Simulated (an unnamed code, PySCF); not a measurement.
Wanted: the gas-phase enthalpy of formation of [SiH3][SiH2][SiH2][SiH3] at 298 K. Reaction (SMILES): [SiH3][SiH2][SiH2][SiH3] + 2 [SiH4] (SiH4) → 3 [SiH3][SiH3]; bond separation energy.

Structures are relaxed separately at B3LYP-D3(BJ)/def2-TZVP in the unnamed code, one conformer each, not searched for the lowest. Valence correlation only, unless marked. UHF or UKS for open shells. No spin-orbit coupling. No relativistic terms. Basis-set limits of correlation are two-point, X^-3; Hartree-Fock from the larger set. [CCSD(T)-MP2]/basis is that difference in the basis named. Thermal terms are rigid-rotor harmonic-oscillator values from B3LYP-D3(BJ) frequencies (unnamed code or PySCF) at 298.15 K and 1 atm. 1 Eh = 627.5095 kcal/mol. PBE is always shown; the other two functionals were drawn at random. The atomisation route leaves out scalar relativity and anharmonic zero-point terms, the atoms' spin-orbit terms, and in the frozen-core level the core correlation. Atomic data: G2/97 table in ASE, which holds older values for B and Si.

Tabulated enthalpies of formation of the partners: [SiH3][SiH3] 19.1 kcal/mol, G2/97 table; [SiH4] (SiH4) 8.2 kcal/mol, G2/97 table. G2/97 and CRC values are older and not checked against later work.

```
level                                                                   computed ΔH of the reaction (kcal/mol)  ΔHf by atomisation and measured atoms (kcal/mol)
----------------------------------------------------------------------  --------------------------------------  ------------------------------------------------
PBE/def2-TZVPD (unnamed code)                                                                                    1.5                                              53.2
PBE0-D4/def2-TZVPD (unnamed code + dftd4)                                                                        3.0                                              41.6
wB97M-V/def2-TZVPD (unnamed code)                                                                                2.9                                              31.8
RI-MP2/CBS(cc-pV(T+d)Z,cc-pV(Q+d)Z)+[CCSD(T)-MP2]/cc-pV(T+d)Z (unnamed code)                                     3.1                                              25.9
```

Task: Derive ΔHf from the reaction at each level, and compare how far the levels part by the two routes.

Result: 
The partners sum to 40.9 kcal/mol (products minus other reactants), so ΔHf = (40.9 - ΔH):
- PBE/def2-TZVPD: 39.4
- PBE0-D4/def2-TZVPD: 37.9
- wB97M-V/def2-TZVPD: 38.0
- RI-MP2/CBS(cc-pV(T+d)Z,cc-pV(Q+d)Z)+[CCSD(T)-MP2]/cc-pV(T+d)Z: 37.8
All levels span 1.6 kcal/mol by the reaction and 27.3 by atomisation; without PBE they span 0.2 and 15.7. The target has no sound value in the tables used.
